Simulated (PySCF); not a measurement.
Gas-phase reaction: C2H5F + 5 C3H4 (allene) → CHF + 4 C4H6 (cyclic)

Energies from PySCF (xtb for GFN2), thermal terms from the rigid-rotor harmonic-oscillator model, ideal gas at 1 bar. † marks an energy on the PBE0/def2-TZVP geometry and frequencies; other levels use their own. MP2 freezes the core. All species are closed-shell singlets. CHF: computed as isolated molecules; such fragments, hydroxides, amides, oligomers or adducts are transient or little studied in the gas. MP2 isn't extrapolated to the basis-set limit.

PBE0/def2-SVP† gives ΔH°(298 K) = 43 kJ.

Question: What do PBE0/def2-QZVP†, GFN2-xTB, MP2/def2-TZVPP† give?

Answer: PBE0/def2-QZVP†: 105 kJ; GFN2-xTB: -26 kJ; MP2/def2-TZVPP†: 78 kJ. For scale, ΔH°(298 K) is 43 kJ at this level, 118 kJ at ωB97M-V/def2-TZVP†, and runs from -26 to 303 kJ over the 20 levels computed.
